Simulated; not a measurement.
Input file:

```yaml
crystal:
  periodic: [false, false, false]
  atoms:
    - {symbol: Al, position_ang: [0.000000, 0.000000, 0.751181]}
    - {symbol: Li, position_ang: [0.000000, 0.000000, -3.414819]}
    - {symbol: H, position_ang: [0.000000, 1.307862, 1.703590]}
    - {symbol: H, position_ang: [0.000000, -1.307862, 1.703590]}
basis:
  gaussian: {orbitals: STO-3G, fitting: {mean_field: def2-universal-jkfit}}
correlation: {method: fic_mrcisd_q, electrons: valence, active_space: {window: {electrons: 2, orbitals: 2}, places: [1, 2]}}
accuracy: high
```

```sh
$ dft run in.yaml --threads 1 --pin off --events-out ev --progress --plain --max-ram 2393MiB
```

How does this run end?

Refused. The input was made wrong on purpose (two definitions of the active space), so the run isn't a sound calculation of what was asked.
```
Error: invalid value for `correlation.active_space`: name one of window, places and ras
```

Run time: the calculation behind this (4 atoms in its input) lasted 0.03 s of wall time on one thread of AMD EPYC 9B14. The host was shared with other jobs. The program was a development build.
